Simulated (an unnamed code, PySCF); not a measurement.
# Smallest direct gap on the k points sampled of diamond at several levels of theory

No measured value is used here.

```csv
level (code),value (eV)
LDA (unnamed code),5.54
BLYP (unnamed code),5.73
PBE (unnamed code),5.60
RPBE (unnamed code),5.60
r²SCAN (unnamed code),5.88
HSE06 (unnamed code),6.98
r²SCAN0 (unnamed code),…
Hartree–Fock (unnamed code),…
evGW@PBE (PySCF),7.80 ± 0.08
G0W0@Hartree–Fock (PySCF),9.34 ± 0.07
G0W0@HSE06 (unnamed code),…
QSGW@PBE (PySCF),…
```

Problem. Complete the blanks.

Solution. 
- r²SCAN0 (unnamed code), value (eV): 7.83
- Hartree–Fock (unnamed code), value (eV): 14.76
- G0W0@HSE06 (unnamed code), value (eV): 7.90 ± 0.004
- QSGW@PBE (PySCF), value (eV): 7.99 ± 0.09

At these levels the smallest gap is indirect and lower: LDA 4.10, BLYP 4.44, PBE 4.14, RPBE 4.14, r²SCAN 4.35, HSE06 5.29, r²SCAN0 6.13, Hartree–Fock 12.56, evGW@PBE 5.85, G0W0@Hartree–Fock 7.17, G0W0@HSE06 6.00, QSGW@PBE 5.96 eV. Computed values are for a static lattice.  A ± on a computed value is a rough bar: the spread of its extrapolation, a floor set from checks against published values, or a statistical error. G0W0@HSE06: GW on a hybrid start was not checked against another program. Values are at the measured cell. Cutoffs and k meshes differ between the levels. The unnamed code's density-functional and Hartree–Fock values are scalar-relativistic unless marked +SOC, with PAW data made under PBE.
